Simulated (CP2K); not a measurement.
# SiNH4F (SMILES N[SiH2]F): PM3

What is the energy change on altering one bond length of SiNH4F at PM3? 

The results are computed with CP2K 2026.2.

4 further runs of the same task are left out: 2 that didn't finish, 2 set aside as unsound or not needed.

### Step 1. The system as given

SiNH4F: 7 atoms, total charge 0, spin state singlet. As SMILES, `N[SiH2]F`. The coordinates come from a PBE0-D4/def2-TZVP relaxation. This is one conformer, not always the lowest.

Bond lengths: N1–Si2 1.696 Å, Si2–F3 1.605 Å, N1–H4 1.006 Å, N1–H5 1.006 Å, Si2–H6 1.479 Å, Si2–H7 1.479 Å. Angles: N1–Si2–F3 114.6°, N1–Si2–H6 108.3°, N1–Si2–H7 108.3°, F3–Si2–H6 105.8°, F3–Si2–H7 105.8°, Si2–N1–H4 122.0°, Si2–N1–H5 122.0°, H6–Si2–H7 114.0°, H4–N1–H5 111.8°.

### Step 2. The energy at PM3

molecule.xyz

```xyz
7

N     -0.761500     0.339000    -0.625200
Si     0.531100    -0.115700     0.373400
F      0.515100    -1.653900     0.829800
H     -0.786600     0.105100    -1.603600
H     -1.682200     0.513500    -0.258400
H      0.455900     0.676200     1.620700
H      1.789400     0.068000    -0.382300
```

run.inp

```
&GLOBAL
 PROJECT_NAME run
 RUN_TYPE ENERGY
 PRINT_LEVEL MEDIUM
&END GLOBAL

&FORCE_EVAL
 METHOD Quickstep
 &DFT
  &QS
   METHOD PM3
   EPS_DEFAULT 1.0E-10
   &SE
    &COULOMB
     CUTOFF [angstrom] 50
     RC_RANGE [angstrom] 0
    &END COULOMB
    &EXCHANGE
     CUTOFF [angstrom] 50
     RC_RANGE [angstrom] 0
    &END EXCHANGE
   &END SE
  &END QS
  &POISSON
   PERIODIC NONE
   POISSON_SOLVER ANALYTIC
  &END POISSON
  &SCF
   SCF_GUESS ATOMIC
   EPS_SCF 1.0E-06
   MAX_SCF 150
   &DIAGONALIZATION
    ALGORITHM STANDARD
   &END DIAGONALIZATION
   &MIXING
    METHOD DIRECT_P_MIXING
    ALPHA 0.4
   &END MIXING
  &END SCF
  &PRINT
   &MOMENTS
    PERIODIC F
    REFERENCE COM
    MAX_MOMENT 1
   &END MOMENTS
   &MO ON
    ENERGIES T
    OCCUPATION_NUMBERS T
    NDIGITS 6
    &EACH
     QS_SCF 0
    &END EACH
    ADD_LAST NUMERIC
   &END MO
   &HIRSHFELD OFF
   &END HIRSHFELD
  &END PRINT
 &END DFT
 &SUBSYS
  &CELL
   ABC 11.5 10.3 11.2
   PERIODIC NONE
  &END CELL
  &TOPOLOGY
   COORD_FILE_NAME molecule.xyz
   COORD_FILE_FORMAT XYZ
   &CENTER_COORDINATES
   &END CENTER_COORDINATES
  &END TOPOLOGY
 &END SUBSYS
&END FORCE_EVAL
```

The run is started by

```sh
$ OMP_NUM_THREADS=1 cp2k.psmp run.inp > run.out
```

What it wrote:

```text
CP2K| version string:                                       CP2K version 2026.2
 CP2K| Input file name                                                   run.inp

 GLOBAL| Basis set file name                                           BASIS_SET
 GLOBAL| Potential file name                                           POTENTIAL
 GLOBAL| Coordinate file name                                       molecule.xyz
 GLOBAL| Method name                                                        CP2K
 GLOBAL| Project name                                                        run
 GLOBAL| Run type                                                         ENERGY
 GLOBAL| FFT library                                                       FFTW3
 GLOBAL| Diagonalization library                                       ScaLAPACK
 GLOBAL| Global print level                                               MEDIUM
 GLOBAL| Total number of message passing processes                             1
 GLOBAL| Number of threads for this process                                    1
 GLOBAL| CPU model name                                                  UNKNOWN

 CELL| Volume [angstrom^3]:                                          1326.640000
 CELL| Vector a [angstrom]:      11.500     0.000     0.000   |a| =    11.500000
 CELL| Vector b [angstrom]:       0.000    10.300     0.000   |b| =    10.300000
 CELL| Vector c [angstrom]:       0.000     0.000    11.200   |c| =    11.200000
 CELL| Angle (b,c), alpha [degree]:                                    90.000000
 CELL| Angle (a,c), beta  [degree]:                                    90.000000
 CELL| Angle (a,b), gamma [degree]:                                    90.000000
 CELL| Numerically orthorhombic:                                             YES
 CELL| Periodicity                                                          NONE

 GENERATE|  Preliminary Number of Bonds generated:                             0
 GENERATE|  Achieved consistency in connectivity generation.

                                   2008 - 2015

 SEMIEMPIRICAL|                             Coulomb Integral cutoff/taper values
 SEMIEMPIRICAL| Cutoff [a.u.]                                             94.486
 SEMIEMPIRICAL| Taper  [a.u.]                                             94.486
 SEMIEMPIRICAL| Range  [a.u.]                                              0.000

 SEMIEMPIRICAL|                            Exchange Integral cutoff/taper values
 SEMIEMPIRICAL| Cutoff [a.u.]                                             94.486
 SEMIEMPIRICAL| Taper  [a.u.]                                             94.486
 SEMIEMPIRICAL| Range  [a.u.]                                              0.000

 ATOMIC KIND INFORMATION

  1. Atomic kind: N                                     Number of atoms:       1

     Orbital Basis Set                                           Nitrogen_STO-6G

       Number of orbital shell sets:                                           2
       Number of orbital shells:                                               2
       Number of primitive Cartesian functions:                               12
       Number of Cartesian basis functions:                                    4
       Number of spherical basis functions:                                    4
       Norm type:                                                              2

     AE Potential information for                                       Nitrogen
       Gaussian exponent of the core charge distribution:               3.555556
       Electronic configuration (s p d ...):                       2   3   0   0

  2. Atomic kind: Si                                    Number of atoms:       1

     Orbital Basis Set                                            Silicon_STO-6G

       Number of orbital shell sets:                                           2
       Number of orbital shells:                                               2
       Number of primitive Cartesian functions:                               12
       Number of Cartesian basis functions:                                    4
       Number of spherical basis functions:                                    4
       Norm type:                                                              2

     AE Potential information for                                        Silicon
       Gaussian exponent of the core charge distribution:               1.623245
       Electronic configuration (s p d ...):                       2   2   0   0

  3. Atomic kind: F                                     Number of atoms:       1

     Orbital Basis Set                                           Fluorine_STO-6G

       Number of orbital shell sets:                                           2
       Number of orbital shells:                                               2
       Number of primitive Cartesian functions:                               12
       Number of Cartesian basis functions:                                    4
       Number of spherical basis functions:                                    4
       Norm type:                                                              2

     AE Potential information for                                       Fluorine
       Gaussian exponent of the core charge distribution:               3.858025
       Electronic configuration (s p d ...):                       2   5   0   0

  4. Atomic kind: H                                     Number of atoms:       4

     Orbital Basis Set                                           Hydrogen_STO-6G

       Number of orbital shell sets:                                           1
       Number of orbital shells:                                               1
       Number of primitive Cartesian functions:                                6
       Number of Cartesian basis functions:                                    1
       Number of spherical basis functions:                                    1
       Norm type:                                                              2

     AE Potential information for                                       Hydrogen
       Gaussian exponent of the core charge distribution:              12.500000
       Electronic configuration (s p d ...):                       1   0   0   0

 MOLECULE KIND INFORMATION

 All atoms are their own molecule, skipping detailed information

 TOTAL NUMBERS AND MAXIMUM NUMBERS

  Total number of            - Atomic kinds:                                   4
                             - Atoms:                                          7
                             - Shell sets:                                    10
                             - Shells:                                        10
                             - Primitive Cartesian functions:                 60
                             - Cartesian basis functions:                     16
                             - Spherical basis functions:                     16

  Maximum angular momentum of the orbital basis functions:                     1

 MODULE QUICKSTEP: ATOMIC COORDINATES IN ANGSTROM

   Atom Kind Element         X             Y             Z       Z(eff)     Mass
      1    1 N     7      4.934900      5.977850      4.966250   5.0000  14.0067
      2    2 Si   14      6.227500      5.523150      5.964850   4.0000  28.0855
      3    3 F     9      6.211500      3.984950      6.421250   7.0000  18.9984
      4    4 H     1      4.909800      5.743950      3.987850   1.0000   1.0079
      5    4 H     1      4.014200      6.152350      5.333050   1.0000   1.0079
      6    4 H     1      6.152300      6.315050      7.212150   1.0000   1.0079
      7    4 H     1      7.485800      5.706850      5.209150   1.0000   1.0079

 SCF PARAMETERS         Density guess:                                    ATOMIC
                        --------------------------------------------------------
                        max_scf:                                             150
                        max_scf_history:                                       0
                        max_diis:                                              4
                        --------------------------------------------------------
                        eps_scf:                                        1.00E-06
                        eps_scf_history:                                0.00E+00
                        eps_diis:                                       1.00E-01
                        eps_eigval:                                     1.00E-05
                        --------------------------------------------------------
                        level_shift [a.u.]:                             0.000000
                        --------------------------------------------------------
                        Mixing method:                           DIRECT_P_MIXING
                        --------------------------------------------------------
                        No outer SCF

 PW_GRID| Information for grid number                                          1
 PW_GRID| Cutoff [a.u.]                                                      1.0
 PW_GRID| spherical cutoff:                                                   NO
 PW_GRID|   Bounds   1             -4       4                Points:           9
 PW_GRID|   Bounds   2             -4       4                Points:           9
 PW_GRID|   Bounds   3             -4       4                Points:           9
 PW_GRID| Volume element (a.u.^3)   12.28         Volume (a.u.^3)      8952.6106
 PW_GRID| Grid span                                                    FULLSPACE

 POISSON| Solver                                                        ANALYTIC
 POISSON| Periodicity                                                       NONE

 Extrapolation method: initial_guess

 Number of electrons:                                                         20
 Number of occupied orbitals:                                                 10
 Number of molecular orbitals:                                                10

 Number of orbital functions:                                                 16
 Number of independent orbital functions:                                     16

 SCF WAVEFUNCTION OPTIMIZATION

  Step     Update method      Time    Convergence         Total energy    Change
  ------------------------------------------------------------------------------
     1 P_Mix/Diag. 0.40E+00    0.0     0.81329795       -23.6569024731 -2.37E+01
     2 P_Mix/Diag. 0.40E+00    0.0     0.49352690       -24.8091417862 -1.15E+00
     3 P_Mix/Diag. 0.40E+00    0.0     0.29797189       -25.6477982491 -8.39E-01
     4 P_Mix/Diag. 0.40E+00    0.0     0.17953228       -26.2095302274 -5.62E-01
     5 P_Mix/Diag. 0.40E+00    0.0     0.11054294       -26.5698016176 -3.60E-01
     6 P_Mix/Diag. 0.40E+00    0.0     0.07334622       -26.7952738038 -2.25E-01
     7 DIIS/Diag.  0.72E-02    0.0     0.07497722       -26.9343667814 -1.39E-01
     8 DIIS/Diag.  0.13E-02    0.0     0.00514587       -27.1507128467 -2.16E-01
     9 DIIS/Diag.  0.29E-02    0.0     0.00933477       -27.1506359822  7.69E-05
    10 DIIS/Diag.  0.27E-02    0.0     0.00335393       -27.1507246535 -8.87E-05
    11 DIIS/Diag.  0.31E-03    0.0     0.00090164       -27.1507420680 -1.74E-05
    12 DIIS/Diag.  0.84E-04    0.0     0.00036919       -27.1507427470 -6.79E-07
    13 DIIS/Diag.  0.27E-04    0.0     0.00016337       -27.1507428688 -1.22E-07
    14 DIIS/Diag.  0.60E-05    0.0     0.00001608       -27.1507428868 -1.80E-08
    15 DIIS/Diag.  0.33E-05    0.0     0.00001773       -27.1507428873 -5.01E-10
    16 DIIS/Diag.  0.62E-06    0.0     0.00000329       -27.1507428875 -1.95E-10
    17 DIIS/Diag.  0.21E-06    0.0     0.00000034       -27.1507428875 -4.42E-12

  *** SCF run converged in    17 steps ***

  Core-core repulsion energy [eV]:                            845.06694023018804
  Core Hamiltonian energy [eV]:                             -1227.09908203438727
  Two-electron integral energy [eV]:                         -713.55428979460783
  Electronic energy [eV]:                                   -1583.87622693169124

  Total energy [eV]:                                         -738.80928670150308

  Atomic reference energy [eV]:                               734.66939416139428
  Heat of formation [kcal/mol]:                               -95.46819750402949

 MO| EIGENVALUES AND OCCUPATION NUMBERS
 MO|
 MO|  Index      Eigenvalue [a.u.]        Eigenvalue [eV]             Occupation
 MO|      1              -1.035808             -28.185779               2.000000
 MO|      2              -0.772725             -21.026913               2.000000
 MO|      3              -0.609811             -16.593806               2.000000
 MO|      4              -0.607609             -16.533894               2.000000
 MO|      5              -0.582247             -15.843738               2.000000
 MO|      6              -0.549716             -14.958542               2.000000
 MO|      7              -0.529625             -14.411836               2.000000
 MO|      8              -0.439582             -11.961633               2.000000
 MO|      9              -0.396280             -10.783330               2.000000
 MO|     10              -0.337157              -9.174512               2.000000
 MO| Sum:                                                              20.000000
 MO| E(Fermi):           -0.337157 a.u.         -9.174512 eV

 POPULATION ANALYSIS

  # Atom   Element   Kind        Atomic population                    Net charge
       1      N         1                 5.234914                     -0.234914
       2      Si        2                 3.257037                      0.742963
       3      F         3                 7.309181                     -0.309181
       4      H         4                 0.956051                      0.043949
       5      H         4                 0.956047                      0.043953
       6      H         4                 1.143374                     -0.143374
       7      H         4                 1.143395                     -0.143395
 # Total charge                          20.000000                     -0.000000

 SE_DIPOLE| Dipole type                                             non-periodic
 SE_DIPOLE| Moment [a.u.]           0.26583839      -0.30816491       0.27059179
 SE_DIPOLE| Moment [Debye]          0.67569372      -0.78327699       0.68777567
 SE_DIPOLE| Derivative [a.u.]       0.00000000       0.00000000       0.00000000

 ENERGY| Total FORCE_EVAL ( QS ) energy [hartree]            -27.150742887466006

 MEMORY| Estimated peak process memory [MiB]                                 138

 -------------------------------------------------------------------------------
 ----                             MULTIGRID INFO                            ----
 -------------------------------------------------------------------------------
 total grid count     :          1806              cutoff [a.u.]            1.00

 -------------------------------------------------------------------------------
 -                                                                             -
 -                                T I M I N G                                  -
 -                                                                             -
 -------------------------------------------------------------------------------
 SUBROUTINE                       CALLS  ASD         SELF TIME        TOTAL TIME
                                MAXIMUM       AVERAGE  MAXIMUM  AVERAGE  MAXIMUM
 CP2K                                 1  1.0    0.003    0.003    0.027    0.027
 qs_energies                          1  2.0    0.000    0.000    0.020    0.020
 scf_env_do_scf                       1  3.0    0.000    0.000    0.018    0.018
 scf_env_do_scf_inner_loop           17  4.0    0.001    0.001    0.018    0.018
 qs_scf_new_mos                      17  5.0    0.000    0.000    0.012    0.012
 calculate_dm_sparse                 17  6.0    0.000    0.000    0.007    0.007
 cp_dbcsr_plus_fm_fm_t               17  7.0    0.000    0.000    0.007    0.007
 dbcsr_multiply_generic              17  8.0    0.000    0.000    0.006    0.006
 qs_ks_update_qs_env                 17  5.0    0.000    0.000    0.004    0.004
 rebuild_ks_matrix                   17  6.0    0.000    0.000    0.004    0.004
 build_se_fock_matrix                17  7.0    0.000    0.000    0.004    0.004
 build_fock_matrix_coulomb           17  8.0    0.001    0.001    0.003    0.003
 qs_init_subsys                       1  2.0    0.001    0.001    0.003    0.003
 make_m2s                            34  9.0    0.000    0.000    0.002    0.002
 qs_diis_b_step                      16  6.0    0.000    0.000    0.002    0.002
 -------------------------------------------------------------------------------

 -------------------------------------------------------------------------------
```

Run time: 0.26 s. Hardware: 1 thread of Arm Neoverse V1, shared host.

[end of part 1 of 2]
